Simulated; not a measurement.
A run for the program: R-CCSD(T)/aug-cc-pV(D+d)Z on C2H2 (SMILES C#C) with ghost functions, monomers drawn apart or pushed together. Files ending in .json are basis or fitting sets from the Basis Set Exchange.

Input:
```yaml
crystal:
  periodic: [false, false, false]
  atoms:
    - {symbol: C, position_ang: [-0.55306730, -0.47342309, 3.38882554]}
    - {symbol: C, position_ang: [0.29318210, 0.36467035, 3.51591603]}
    - {symbol: H, position_ang: [-1.30440456, -1.21820414, 3.28041357]}
    - {symbol: H, position_ang: [1.04453647, 1.10817102, 3.63268357]}
basis:
  gaussian:
    orbitals: aug-cc-pV_D+d_Z.json
    ghost_atoms:
      - {symbol: Cl, position_ang: [-0.11766468, 0.53798936, -0.46653399]}
      - {symbol: H, position_ang: [-0.12369245, 0.34362504, 0.81057930]}
magnetization: {spin_polarized: false}
correlation: {method: ccsd_t, electrons: outside_noble_gas}
scf: {lower_state_search: off}
```

Q: Predict the final total energy.

A: -77.1198 hartree (reference determinant -76.8288, T1 diagnostic 0.012).
